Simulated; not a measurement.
The input, for the program:

```yaml
crystal:
  periodic: [false, false, false]
  atoms:
    - {symbol: B, position_ang: [0.000000, 0.000000, -0.736062]}
    - {symbol: Be, position_ang: [0.000000, 0.000000, -2.548875]}
    - {symbol: H, position_ang: [0.000000, 0.000000, 3.284938]}
basis:
  gaussian: {orbitals: cc-pVDZ}
magnetization: {spin_polarized: false, initial_magnetization: 2}
correlation: {active_space: {window: {electrons: 6, orbitals: 5}}}
output: {forces: true}
```

```sh
$ dft run in.yaml --threads 1 --pin off --events-out ev --progress --plain --max-ram 2393MiB
```

Log:

```
305 factors; integrals over basis functions are off by at most 1.2e-3 eV
mean field evaluation 1: about -1075.8069 eV, gradient 8.0e0 eV
mean field evaluation 2: about -1075.8258 eV, gradient 8.1e0 eV
mean field evaluation 4: about -1077.0034 eV, gradient 2.2e0 eV
mean field evaluation 8: about -1077.0956 eV, gradient 3.2e-1 eV
mean field evaluation 16: about -1066.6475 eV, gradient 1.6e1 eV
mean field evaluation 32: about -1074.8897 eV, gradient 1.5e1 eV
mean field evaluation 64: about -1077.0971 eV, gradient 1.3e-2 eV
mean field evaluation 96: about -1077.4995 eV, gradient 5.8e-1 eV
mean field evaluation 128: about -1077.0682 eV, gradient 5.9e-1 eV
mean field -1077.51840108 eV, -39.5980708715 hartree, gradient 7.5e-6 eV, S^2 2.000000; 11 other end points of the search recorded, 0 dependent functions left out
reference -1077.51840108 eV, -39.5980708715 hartree; 6, 4 occupied and 27, 29 virtual orbitals, 305 factors
state -1078.70592454 eV, -39.6417115537 hartree
the calculation of the forces begins
Total energy: -1078.70592454 eV, -39.6417115537 hartree
Atom 0 at     0.000000     0.000000    -0.736062 Å, force     0.000000     0.000000     1.091733 eV/Å
Atom 1 at     0.000000     0.000000    -2.548875 Å, force    -0.000000    -0.000000    -1.100775 eV/Å
Atom 2 at     0.000000     0.000000     3.284938 Å, force    -0.000000     0.000000     0.009041 eV/Å
Dipole moment:     0.000000    -0.000000    -0.066695 e Å
```

Natural occupations: 1.9990 1.4775 1.0000 0.9999 0.5236.

Forces (eV/Å):
```
B    0.000  0.000  1.092
Be   0.000  0.000 -1.101
H    0.000  0.000  0.009
```

Ran on 1 thread of Arm Neoverse V2, shared host: 0.93 s wall, 0.17 GiB peak host memory.
